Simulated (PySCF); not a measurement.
## Worked example for 1,1,1,3-tetrafluoropropane: homolysis of bond C2–H

Structure: `FCCC(F)(F)F` (C3H4F4). Coordinates in Å; atoms count from 1 in this order:
```
F     1.2041   -2.0679   -0.4399
C     1.0479   -0.7346   -0.1757
C    -0.4302   -0.4171   -0.0767
C    -0.7029    1.0335    0.2150
F    -0.1327    1.4186    1.3647
F    -2.0108    1.2703    0.3165
F    -0.2216    1.8298   -0.7486
H     1.5177   -0.1490   -0.9833
H     1.5605   -0.4938    0.7701
H    -0.9348   -0.6740   -1.0196
H    -0.8902   -1.0127    0.7252
```

These are calculated values, M06-2X/def2-TZVP in PySCF (grid level 3) at geometries from PBE0-D3(BJ)/def2-SVP. Thermal corrections: GFN2-xTB frequencies, unscaled, ideal gas at 298.15 K and 1 bar, quasi-RRHO entropy. These were taken at the GFN2-xTB minima.

Step: `FCCC(F)(F)F` → `F[CH]CC(F)(F)F` + H•.

| species | charge | multiplicity | E / Eh |
| --- | --- | --- | --- |
| `FCCC(F)(F)F` | 0 | 1 | -516.148478 |
| `F[CH]CC(F)(F)F` | 0 | 2 | -515.482459 |
| H• | 0 | 2 | -0.498148 |

Thermal terms, products less reactant: Δ(H − E) = -29.80 kJ/mol, Δ(G − E) = -66.35 kJ/mol. 1 Eh = 2625.50 kJ/mol.

Question: What are ΔE, ΔH and ΔG of this step?

Answer: ΔE = 0.167871 Eh = 440.75 kJ/mol; ΔH = 410.9 kJ/mol; ΔG = 374.4 kJ/mol, all in the gas phase at 298.15 K and 1 bar. The digits show the arithmetic; the method itself can be off by 10 kJ/mol or more.

Time and hardware: 4 timed runs behind this needed 0.06 s to 9.2 min of wall time each, on one thread of Arm Neoverse V1 or Arm Neoverse V2. The hosts were shared with other jobs.
